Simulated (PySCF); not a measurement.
Isomers of C4H8NO (doublet state), one GFN2-xTB conformer each. Single-point energies are computed at B3LYP/pcH-1 (PySCF, gas phase, no added dispersion term), electronic only. GFN2-xTB treats the open shell by occupation alone, and not every SCF solution was tested for stability.

| SMILES | GFN2-xTB relative energy (kJ/mol) |
| --- | --- |
| [CH2]C(=O)N(C)C | 43.7 |
| [H]/N=[C]/COCC | 174.0 |
| C[C](C)C(N)=O | 2.6 |
| C[CH]NC(C)=O | 0.0 |
| C[C](C)NC=O | 10.9 |

Conformers: `[CH2:1][C:2](=[O:3])[N:4]([CH3:5])[CH3:6]` (doublet state) with H–C1–C2–O3 -4° and 166°, C1–C2–N4–C5 171°; `[H]/[N:6]=[C:5]/[CH2:4][O:3][CH2:2][CH3:1]` (doublet state) with C1–C2–O3–C4 -177°, C2–O3–C4–C5 61°, O3–C4–C5–N6 177°; `[CH3:1][C:2]([CH3:3])[C:4]([NH2:5])=[O:6]` (doublet state) with C2–C4–N5–H 173° and 21°; `[CH3:1][CH:2][NH:3][C:4]([CH3:5])=[O:6]` (doublet state) with C1–C2–N3–C4 180°, C2–N3–C4–C5 180°; `[CH3:1][C:2]([CH3:3])[NH:4][CH:5]=[O:6]` (doublet state) with C1–C2–N4–C5 0°, C2–N4–C5–O6 0°.

Q: What does B3LYP/pcH-1 give for the same structures?

A: 
```
         SMILES  B3LYP/pcH-1 E (Eh)  B3LYP/pcH-1 (kJ/mol)  GFN2-xTB (kJ/mol)  point group
  C[C](C)C(N)=O          -287.22281                   0.0                2.6            –
   C[CH]NC(C)=O          -287.21276                  26.4                0.0      near Cs
    C[C](C)NC=O          -287.20635                  43.2               10.9           Cs
[CH2]C(=O)N(C)C          -287.18920                  88.2               43.7            –
 [H]/N=[C]/COCC          -287.14845                 195.2              174.0           C1
```

GFN2-xTB puts C[CH]NC(C)=O lowest instead; measured from each level's own lowest isomer, the values differ by up to 44.5 kJ/mol ([CH2]C(=O)N(C)C: 43.7 against 88.2). Neighbours under 21 kJ/mol apart (C[CH]NC(C)=O and C[C](C)NC=O) can change places with a better method, another conformer or zero-point energy.

Timing: 5 timed runs behind this (inputs of 14 atoms) took 38 to 46 s of wall time each (median 39 s), on one thread of Arm Neoverse V1 or Arm Neoverse V2 (where recorded). Some hosts were shared, so the times are rough.
